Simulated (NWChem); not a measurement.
Species: acetone (C3H6O); SMILES CC(C)=O

Program: NWChem. Pople sets run with spherical d functions. The geometry was optimised at PBE0/def2-SVP. Static field.

Task: Taking PBE/def2-TZVP as the yardstick, which of these has the fewest basis functions while keeping “isotropic polarisability (bohr³)” within 10 % of it: PBE/def2-SVPD; PBE/Sadlej pVTZ; PBE/6-31+G*; PBE/def2-SVP; PBE/6-31G*; PBE/aug-cc-pVDZ?

Result: PBE/6-31+G* (a larger set in the list lies outside the tolerance).
```tsv
level	basis functions	isotropic polarisability (bohr³)	relative time (rough)
PBE/6-31G*	68	34.6	1
PBE/6-31+G*	84	40.8	2
PBE/def2-SVP	86	36.1	1
PBE/def2-SVPD	131	43.6	5
PBE/aug-cc-pVDZ	146	44.8	7
PBE/Sadlej pVTZ	150	45.0	10
PBE/def2-TZVP	160	41.5	8
```

The yardstick is one finite set, not the basis-set limit.
